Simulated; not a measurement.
Two isomers of C3H3NO: A = `CN=C=C=O`, B = `CC(=O)C#N`.

Gas-phase electronic energies from the program, PBE0-D4/def2-TZVP geometries. CCSD(T)/CBS is the MP2 limit (def2-TZVPP, def2-QZVPP) plus CCSD(T) − MP2 in def2-TZVPP, frozen cores. This one scheme is used for every species. DFT in def2-TZVPP. B3LYP here is the variant with VWN-RPA as its local correlation; programs differ in this.

A:

```xyz
8

C    -0.5991   -0.8521    0.8870
N    -0.0416    0.4191    0.4952
C     0.4132    0.5274   -0.6667
C     0.9954    1.4683   -1.4264
O     1.4875    1.9305   -2.3705
H    -1.6317   -0.6821    1.2053
H    -0.0580   -1.1973    1.7729
H    -0.5657   -1.6139    0.1032
```

B:

```xyz
8

C     0.172   -0.912    0.295
C     0.256    0.578    0.259
O     0.912    1.260    0.995
C    -0.561    1.216   -0.796
N    -1.202    1.692   -1.623
H    -0.867   -1.218    0.444
H     0.801   -1.295    1.096
H     0.488   -1.321   -0.669
```

Problem. Which isomer does CCSD(T)/CBS put lower? Give the gap. (Estimate.)

Solution. The program gave: B, by 48.8 kcal/mol.

Problem. Give E(B) − E(A) in kcal/mol with BLYP-D4, PBE-D4, PBE0-D4, LDA (SPW92), B3LYP-D4, CCSD(T)/def2-SVP, ωB97M-V. (An estimate is asked.)

Solution. Computed: BLYP-D4 -38.6, PBE-D4 -37.7, PBE0-D4 -43.5, LDA (SPW92) -35.8, B3LYP-D4 -43.1, CCSD(T)/def2-SVP -49.2, ωB97M-V -48.5. None reverses the order clearly.

Problem. Does the order hold for the free energy at 298.15 K (harmonic terms from PBE0-D4)? (Best estimate.)

Solution. The program gave: Yes: G(B) − G(A) = -48.5 kcal/mol.

Largest T1 diagnostic: 0.018.

Leaving LDA and LC-ωPBE aside and taking each functional with its dispersion term where it has one, the values, not all of them listed here, spread over 11.8 kcal/mol, from BHLYP-D4 to PBE-D4. LDA lies +1.7 kcal/mol from PBE without D4. From r2SCAN to r2SCAN0 (25 % exact exchange), in def2-TZVPP and without D4, E(B) − E(A) moves by −4.6 kcal/mol.

Wall-clock times of runs on species here (8 atoms): BLYP-D4/def2-TZVPP single point (2 runs), 1.5 to 1.9 s each on 2 threads; BHLYP-D4/def2-TZVPP single point (2 runs), 2.4 to 2.6 s each on 2 threads; CCSD(T)/def2-QZVPP single point, 13 s on one NVIDIA H100 GPU, with 2 threads; PBE0-D4/def2-TZVP vibrational analysis (2 runs), 73 s to 1.8 min each on 2 threads, plus one NVIDIA H100 GPU for one of the runs. They ran on AMD EPYC 7R13 or Arm Neoverse V1. The hosts and some GPUs were shared with other jobs. The program was a development build.
